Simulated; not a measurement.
Reaction: CH4N (SMILES [CH2]N, doublet) → CH4N (SMILES [NH]C, doublet)
Each species at its own B3LYP-D3(BJ)/def2-TZVP minimum.

Wanted: isomerisation energy (enthalpy at 298 K, B3LYP-D3(BJ) rigid-rotor harmonic-oscillator terms), in kJ/mol. UHF or UKS for unpaired electrons; spin-orbit terms are left out. CBS(X,Y): correlation extrapolated as X^-3, Hartree-Fock from the larger set (Q,5: extrapolated as (X+1)exp(-9√X)). A bracket is a step between two methods taken in the basis named. The functionals are non-relativistic, so their misses hold any scalar relativity. Double hybrids freeze cores in their MP2 part. '+ core + X2C': CCSD(T) terms for core correlation (cc-pwCVTZ) and scalar relativity (cc-pVTZ-DK).

CCSD(T)/CBS(cc-pVQZ,cc-pV5Z) + [CCSDT(Q) - CCSD(T)]/cc-pVTZ + core + X2C gives 28.3 kJ/mol.

Task: How far off this value is PBE/def2-TZVPD, in which direction, and which of these levels come nearer: B3LYP/def2-TZVPD, wB97M-V/def2-TZVPD, B2PLYP/def2-TZVPD, CCSD(T)/CBS(cc-pVQZ,cc-pV5Z) + core + X2C?

Result: PBE gives 32.0 kJ/mol, 3.7 kJ/mol above it. Differences of the others: B3LYP/def2-TZVPD -1.7; wB97M-V/def2-TZVPD -0.1; B2PLYP/def2-TZVPD -0.4; CCSD(T)/CBS(cc-pVQZ,cc-pV5Z) + core + X2C 0.3 kJ/mol. Nearer than PBE: B3LYP/def2-TZVPD, wB97M-V/def2-TZVPD, B2PLYP/def2-TZVPD, CCSD(T)/CBS(cc-pVQZ,cc-pV5Z) + core + X2C.
